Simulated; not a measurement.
# CH₆Si₂: a reaction over two bond lengths

Aim: map the energy of CH₆Si₂ over two coordinates, and find its wells, ridges and stiffness.

The runs use an electronic-structure code; RKS B3LYP-D4/def2-SVP.

## (1) Reference run: CH₆Si₂, relaxed

input.yaml reads:

```yaml
crystal:
  periodic: [false, false, false]
  atoms:
    - { symbol: C, position_ang: [-0.275343, 0.908312, 0.28984] }
    - { symbol: Si, position_ang: [0.893763, -0.924061, -0.196368] }
    - { symbol: Si, position_ang: [-0.74848, -0.311665, -1.637104] }
    - { symbol: H, position_ang: [-1.685034, -1.197001, -0.77862] }
    - { symbol: H, position_ang: [-0.21133, 0.702667, 1.379875] }
    - { symbol: H, position_ang: [-1.356184, 1.074837, 0.087859] }
    - { symbol: H, position_ang: [0.314212, 1.799269, 0.013843] }
    - { symbol: H, position_ang: [0.795681, -1.739084, 1.072528] }
    - { symbol: H, position_ang: [2.272714, -0.313174, -0.231953] }
basis:
  gaussian: { orbitals: def2-SVP }
hamiltonian:
  xc: { name: B3LYP }
  dispersion: d4
output:
  forces: true
relax:
  f_tol: 0.02
  max_steps: 120
  constraints: [{ distance: [0, 2] }, { distance: [0, 1] }]
  escape_saddle: false
```

Launch:

```sh
dft run input.yaml --threads 1 --pin off --max-ram 2560MiB --backend cpu --events-out ev --progress --plain --runs-dir out
```

What it wrote (excerpt; [...] marks lines left out):

```text
Warning: RAYON_NUM_THREADS=1 ignored (pool sized by the plan → 1); use --threads N
[...]
Functional definition: B3LYP
[...]
838 factors; integrals over basis functions are off by at most 4.2e-4 eV
[...]
mean field -16883.13434208 eV, -620.4437432720 hartree, gradient 1.7e-5 eV, S^2 0.000000; 0 other end points of the search recorded, 0 dependent functions left out
[...]
reference -16883.13458701 eV, -620.4437522731 hartree; 20, 20 occupied and 60, 60 virtual orbitals, 838 factors
relax step   1: F+E_penalty+E_count = -16883.46380748 eV  Δ(F+E_penalty+E_count) = +0.000e0 eV  max|allowed force component| = 2.944e-1 eV/Å  Δτ_max = 0.0000 Å  (24 SCF iters, accepted)
[...]
Atom 1 at     0.900671    -0.919905    -0.187480 Å, force    -0.566239     0.881283     0.225081 eV/Å
Atom 2 at    -0.746032    -0.326467    -1.625100 Å, force    -0.033833    -0.116419    -0.176652 eV/Å
Atom 3 at    -1.694111    -1.198927    -0.797022 Å, force    -0.006835     0.003080     0.001408 eV/Å
Atom 4 at    -0.212606     0.718353     1.378173 Å, force     0.000094    -0.000350    -0.000440 eV/Å
Atom 5 at    -1.347343     1.083630     0.092731 Å, force    -0.002010     0.001125     0.000032 eV/Å
Atom 6 at     0.306079     1.794696     0.019286 Å, force     0.004356    -0.005626    -0.002337 eV/Å
Atom 7 at     0.803163    -1.738786     1.060186 Å, force     0.000487     0.000689     0.002842 eV/Å
Atom 8 at     2.267430    -0.320675    -0.234422 Å, force     0.006265     0.000503    -0.002542 eV/Å
Dipole moment:     0.099925     0.050411     0.269243 e Å
```

It took 13 s on 1 thread of Arm Neoverse V1, shared host; peak memory 0.15 GiB.

Relaxation path:

| step | energy from step 1 (eV) | largest force component (eV/Å) |
| --- | --- | --- |
| 1 | 0.0000 | 0.2944 |
| 2 | -0.0098 | 0.0834 |
| 3 | -0.0118 | 0.0253 |
| 4 | -0.0120 | 0.0099 |

Close pairs (by a distance rule), those that changed most:

| bond | before (Å) | after (Å) | change (Å) |
| --- | --- | --- | --- |
| Si3–H4 | 1.549 | 1.532 | -0.017 |
| Si2–H8 | 1.511 | 1.496 | -0.016 |
| Si2–H9 | 1.509 | 1.493 | -0.016 |
| C1–H6 | 1.112 | 1.103 | -0.009 |
| C1–H5 | 1.111 | 1.103 | -0.008 |
| C1–H7 | 1.103 | 1.096 | -0.007 |
| Si2–Si3 | 2.269 | 2.265 | -0.004 |

## (2) Plan of the scan

First coordinate, distance C1–Si3 (bond that forms): 12 values from 1.683 to 3.483 Å. Second coordinate, distance C1–Si2 (bond that breaks): 12 values from 1.683 to 3.183 Å.

Relaxed at each point: all other coordinates. Energies count from a guessed transition structure relaxed with its forming and breaking bonds held. Points are written as (first, second).

Of the runs on the grid, 3 are shown in the steps below; the others differ only in the two coordinates.

## (3) Grid point (2.038 Å, 2.536 Å)

input.yaml reads:

```yaml
crystal:
  periodic: [false, false, false]
  atoms:
    - { symbol: C, position_ang: [-0.401232, 0.975427, 0.15584] }
    - { symbol: Si, position_ang: [0.982009, -1.115508, -0.226169] }
    - { symbol: Si, position_ang: [-0.668315, -0.177161, -1.503573] }
    - { symbol: H, position_ang: [-1.633545, -1.152212, -0.81809] }
    - { symbol: H, position_ang: [0.03386, 0.670128, 1.137541] }
    - { symbol: H, position_ang: [-1.476945, 1.091471, 0.360855] }
    - { symbol: H, position_ang: [0.134839, 1.878437, -0.163324] }
    - { symbol: H, position_ang: [0.77099, -1.822126, 1.084713] }
    - { symbol: H, position_ang: [2.258339, -0.34836, -0.027892] }
basis:
  gaussian: { orbitals: def2-SVP }
hamiltonian:
  xc: { name: B3LYP }
  dispersion: d4
output:
  forces: true
relax:
  f_tol: 0.02
  max_steps: 50
  escape_saddle: false
  constraints: [{ distance: [0, 2] }, { distance: [0, 1] }]
scf:
  lower_state_search: "off"
```

Launch:

```sh
dft run input.yaml --threads 1 --pin off --max-ram 2560MiB --backend cpu --events-out ev --progress --plain --runs-dir out
```

What it wrote:

```text
Warning: RAYON_NUM_THREADS=1 ignored (pool sized by the plan → 1); use --threads N
The last accepted step is kept in <dir> (removed where the run ends without a failure and the disk answers)
Engine: dft, aarch64-unknown-linux-gnu
[... 1 set-up line as earlier in the session ...]
  parameter a0 = 0.2
  parameter ax = 0.72
  parameter ac = 0.81
  exchange = (1 - a0 - ax)*slater_x + ax*b88_x + a0*exact_x
  correlation = (1 - ac)*vwn_rpa_c + ac*lyp_c
these checks for a lower state are left out or cut short: stability, starts, cluster_reference, orbital_swaps, neighbouring_geometries, increment
840 factors; integrals over basis functions are off by at most 3.8e-4 eV
mean field evaluation 1: about -16877.3027 eV, gradient 4.4e1 eV
mean field evaluation 2: about -16863.8144 eV, gradient 7.3e1 eV
mean field evaluation 4: about -16882.6373 eV, gradient 4.6e0 eV
mean field evaluation 8: about -16882.7273 eV, gradient 4.7e-2 eV
mean field evaluation 16: about -16882.7273 eV, gradient 7.9e-6 eV
mean field -16882.72731604 eV, -620.4287853409 hartree, gradient 7.9e-6 eV, S^2 0.000000; 0 other end points of the search recorded, 0 dependent functions left out
the calculation of the forces begins
reference -16882.72756216 eV, -620.4287943855 hartree; 20, 20 occupied and 60, 60 virtual orbitals, 840 factors
relax step   1: F+E_penalty+E_count = -16883.08027368 eV  Δ(F+E_penalty+E_count) = +0.000e0 eV  max|allowed force component| = 3.129e-1 eV/Å  Δτ_max = 0.0000 Å  (14 SCF iters, accepted)
  distance C 0 - Si 2 held at 2.038000 Å   reaction = -8.4380e-1 eV/Å
  distance C 0 - Si 1 held at 2.536000 Å   reaction = +1.3231e0 eV/Å
these checks for a lower state are left out or cut short: stability, starts, cluster_reference, orbital_swaps, neighbouring_geometries, increment
840 factors; integrals over basis functions are off by at most 3.7e-4 eV
mean field -16882.76958039 eV, -620.4303385271 hartree, gradient 1.1e-6 eV, S^2 0.000000; 0 other end points of the search recorded, 0 dependent functions left out
the calculation of the forces begins
reference -16882.76982795 eV, -620.4303476248 hartree; 20, 20 occupied and 60, 60 virtual orbitals, 840 factors
relax step   2: F+E_penalty+E_count = -16883.11912775 eV  Δ(F+E_penalty+E_count) = -3.885e-2 eV  max|allowed force component| = 1.454e-1 eV/Å  Δτ_max = 0.1408 Å  (19 SCF iters, accepted)
  distance C 0 - Si 2 held at 2.038000 Å   reaction = -7.0714e-1 eV/Å
  distance C 0 - Si 1 held at 2.536000 Å   reaction = +8.2945e-1 eV/Å
these checks for a lower state are left out or cut short: stability, starts, cluster_reference, orbital_swaps, neighbouring_geometries, increment
840 factors; integrals over basis functions are off by at most 3.8e-4 eV
mean field -16882.77673072 eV, -620.4306012970 hartree, gradient 7.6e-7 eV, S^2 0.000000; 0 other end points of the search recorded, 0 dependent functions left out
the calculation of the forces begins
reference -16882.77697761 eV, -620.4306103700 hartree; 20, 20 occupied and 60, 60 virtual orbitals, 840 factors
relax step   3: F+E_penalty+E_count = -16883.12648625 eV  Δ(F+E_penalty+E_count) = -7.359e-3 eV  max|allowed force component| = 5.652e-2 eV/Å  Δτ_max = 0.0276 Å  (18 SCF iters, accepted)
  distance C 0 - Si 2 held at 2.038000 Å   reaction = -7.3234e-1 eV/Å
  distance C 0 - Si 1 held at 2.536000 Å   reaction = +8.4563e-1 eV/Å
these checks for a lower state are left out or cut short: stability, starts, cluster_reference, orbital_swaps, neighbouring_geometries, increment
840 factors; integrals over basis functions are off by at most 3.8e-4 eV
mean field evaluation 32: about -16882.7752 eV, gradient 4.6e-1 eV
mean field -16882.77818507 eV, -620.4306547434 hartree, gradient 9.0e-7 eV, S^2 0.000000; 0 other end points of the search recorded, 0 dependent functions left out
the calculation of the forces begins
reference -16882.77843176 eV, -620.4306638091 hartree; 20, 20 occupied and 60, 60 virtual orbitals, 840 factors
relax step   4: F+E_penalty+E_count = -16883.12807554 eV  Δ(F+E_penalty+E_count) = -1.589e-3 eV  max|allowed force component| = 2.263e-2 eV/Å  Δτ_max = 0.0193 Å  (16 SCF iters, accepted)
  distance C 0 - Si 2 held at 2.038000 Å   reaction = -7.2528e-1 eV/Å
  distance C 0 - Si 1 held at 2.536000 Å   reaction = +8.2115e-1 eV/Å
these checks for a lower state are left out or cut short: stability, starts, cluster_reference, orbital_swaps, neighbouring_geometries, increment
840 factors; integrals over basis functions are off by at most 3.8e-4 eV
mean field -16882.77909270 eV, -620.4306880979 hartree, gradient 7.5e-7 eV, S^2 0.000000; 0 other end points of the search recorded, 0 dependent functions left out
the calculation of the forces begins
reference -16882.77933928 eV, -620.4306971595 hartree; 20, 20 occupied and 60, 60 virtual orbitals, 840 factors
relax step   5: F+E_penalty+E_count = -16883.12901057 eV  Δ(F+E_penalty+E_count) = -9.350e-4 eV  max|allowed force component| = 3.037e-2 eV/Å  Δτ_max = 0.0267 Å  (18 SCF iters, accepted)
  distance C 0 - Si 2 held at 2.038000 Å   reaction = -7.0700e-1 eV/Å
  distance C 0 - Si 1 held at 2.536000 Å   reaction = +7.7852e-1 eV/Å
these checks for a lower state are left out or cut short: stability, starts, cluster_reference, orbital_swaps, neighbouring_geometries, increment
840 factors; integrals over basis functions are off by at most 3.8e-4 eV
mean field -16882.77971260 eV, -620.4307108791 hartree, gradient 8.6e-7 eV, S^2 0.000000; 0 other end points of the search recorded, 0 dependent functions left out
the calculation of the forces begins
reference -16882.77995925 eV, -620.4307199430 hartree; 20, 20 occupied and 60, 60 virtual orbitals, 840 factors
relax step   6: F+E_penalty+E_count = -16883.12957709 eV  Δ(F+E_penalty+E_count) = -5.665e-4 eV  max|allowed force component| = 1.793e-2 eV/Å  Δτ_max = 0.0323 Å  (18 SCF iters, accepted)
  distance C 0 - Si 2 held at 2.038000 Å   reaction = -6.8954e-1 eV/Å
  distance C 0 - Si 1 held at 2.536000 Å   reaction = +7.3769e-1 eV/Å
Total energy: -16883.12982373 eV, -620.4435772257 hartree
Atom 0 at    -0.414165     0.997641     0.142937 Å, force     0.477758    -0.199072     0.443052 eV/Å
Atom 1 at     0.971714    -1.098361    -0.199720 Å, force    -0.417058     0.624017     0.090242 eV/Å
Atom 2 at    -0.687716    -0.180143    -1.497624 Å, force    -0.095988    -0.399622    -0.560312 eV/Å
Atom 3 at    -1.589570    -1.182749    -0.764343 Å, force     0.004905     0.004797     0.004343 eV/Å
Atom 4 at    -0.007600     0.745640     1.146851 Å, force     0.002321     0.001348     0.008457 eV/Å
Atom 5 at    -1.484225     1.184523     0.330524 Å, force     0.010340    -0.014696     0.001999 eV/Å
Atom 6 at     0.090402     1.916643    -0.184818 Å, force     0.010801    -0.014844     0.001545 eV/Å
Atom 7 at     0.841928    -1.989562     1.005071 Å, force    -0.001984    -0.006431     0.007096 eV/Å
Atom 8 at     2.279232    -0.393536     0.021022 Å, force     0.008906     0.004503     0.003579 eV/Å
Dipole moment:     0.266858    -0.026644     0.400649 e Å
Checks for a lower state left out: stability, starts, cluster_reference, orbital_swaps, neighbouring_geometries, increment
```

It took 13 s on 1 thread of Arm Neoverse V1, shared host; peak memory 0.14 GiB.

Step by step:

| step | energy from step 1 (eV) | largest force component (eV/Å) |
| --- | --- | --- |
| 1 | 0.0000 | 0.3129 |
| 2 | -0.0389 | 0.1454 |
| 3 | -0.0462 | 0.0565 |
| 4 | -0.0478 | 0.0226 |
| 5 | -0.0487 | 0.0304 |
| 6 | -0.0493 | 0.0179 |

Close pairs (by a distance rule), those that changed most:

| bond | before (Å) | after (Å) | change (Å) |
| --- | --- | --- | --- |
| Si2–Si3 | 2.288 | 2.298 | +0.010 |
| C1–H5 | 1.116 | 1.112 | -0.004 |
| Si3–H4 | 1.534 | 1.535 | +0.001 |
| C1–H6 | 1.101 | 1.102 | +0.001 |
| C1–H7 | 1.098 | 1.098 | +0.001 |
| Si2–H9 | 1.502 | 1.502 | -0.001 |
| Si2–H8 | 1.504 | 1.504 | +0.000 |
| C1–Si3 | 2.038 | 2.038 | +0.000 |

That is 8.0 kcal/mol from the zero.

(Continued in part 2 of 3.)
